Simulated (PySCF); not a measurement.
Scan of CH3, doublet: map of symmetric stretch and umbrella angle. Scanned: C-H bond length and angle between the C-H bonds and the threefold axis (90 = planar).

Level of theory: UHF/def2-SVP (PySCF 2.14.0).

Energy in eV above the lowest grid point; x is the C-H bond length (Å), y the angle between the C-H bonds and the threefold axis (90 = planar) (°).

```
|999999999|
|997778999|
|975456799|
|853335689|
|731124579|
|631113469|
|520013469|
|510002469|
|410002469|
|410002469|
|410002469|
```
Scale: ten equal steps from 0.0 (start of '0') to 2.7 (end of '9'), in the order '0123456789'; x runs from 0.950 to 1.35, y from 90.0 (bottom) to 130 (top).

Values above 3 eV are shown as the top step.

Q: Where are the minima of this surface on the grid?

A: Points that lie below all their neighbours on the grid: x = 1.06, y = 90 on the edge of the grid (0.000 eV).
